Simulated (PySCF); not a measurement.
Isomers of C4H5B, mass 64.048 u with the commonest isotopes. Method: PBE0-D3(BJ)/def2-SVP geometry optimisation, gas phase in PySCF. One conformer each, none proved a minimum here; rigid rotors.

Question: Order these by rotational constant C, smallest first.
A. `BC(=C)C#C`
B. borole, `B1C=CC=C1`
C. `[CH:1]#[C:2][BH:3][CH:4]=[CH2:5]` with C2–B3–C4–C5 -1°
D. `B/C=C\C#C`
E. `BC#CC=C`

Answer: E (2106 MHz), C (2557 MHz), D (2683 MHz), A (2864 MHz), B (4171 MHz).

Question: Order these by rotational constant A, largest first.
A. `BC(=C)C#C`
B. borole (`B1C=CC=C1`)
C. `B/C=C\C#C`
D. `C(=C)C#CB`

Answer: D (35872 MHz), C (12756 MHz), A (10233 MHz), B (9166 MHz).

Question: Order these by rotational constant B, largest first.
A. `BC(=C)C#C`
B. borole (`B1C=CC=C1`)
C. `BC#CC=C`
D. `B/C=C\C#C`
E. `[CH:1]#[C:2][BH:3][CH:4]=[CH2:5]` with C2–B3–C4–C5 -1°

Answer: B (7653 MHz), A (3976 MHz), D (3397 MHz), E (3196 MHz), C (2238 MHz).

```json
{"SMILES": "BC#CC=C", "point group": "near Cs", "Ia (u·Å²)": "14.09", "Ib (u·Å²)": "225.85", "Ic (u·Å²)": "239.92", "κ": "-0.99", "μa (D)": "2.36", "μb (D)": "0.01", "μc (D)": "0.01"}
{"SMILES": "BC(=C)C#C", "point group": "Cs", "Ia (u·Å²)": "49.39", "Ib (u·Å²)": "127.10", "Ic (u·Å²)": "176.49", "κ": "-0.70", "μa (D)": "0.18", "μb (D)": "1.16", "μc (D)": "0.00"}
{"SMILES": "B1C=CC=C1", "point group": "C2v", "Ia (u·Å²)": "55.14", "Ib (u·Å²)": "66.04", "Ic (u·Å²)": "121.18", "κ": "0.39", "μa (D)": "0.00", "μb (D)": "1.01", "μc (D)": "0.00"}
{"SMILES": "B/C=C\\C#C", "point group": "Cs", "Ia (u·Å²)": "39.62", "Ib (u·Å²)": "148.76", "Ic (u·Å²)": "188.38", "κ": "-0.86", "μa (D)": "0.99", "μb (D)": "0.99", "μc (D)": "0.00"}
{"SMILES": "C#CBC=C", "point group": "Cs", "Ia (u·Å²)": "39.50", "Ib (u·Å²)": "158.13", "Ic (u·Å²)": "197.63", "κ": "-0.88", "μa (D)": "0.33", "μb (D)": "1.30", "μc (D)": "0.00"}
```

Cost: 5 timed runs behind this (PBE0-D3(BJ)/def2-SVP geometry optimisation; inputs of 10 atoms) needed 8.5 to 36 s of wall time each (median 18 s), on one thread (processor not recorded).
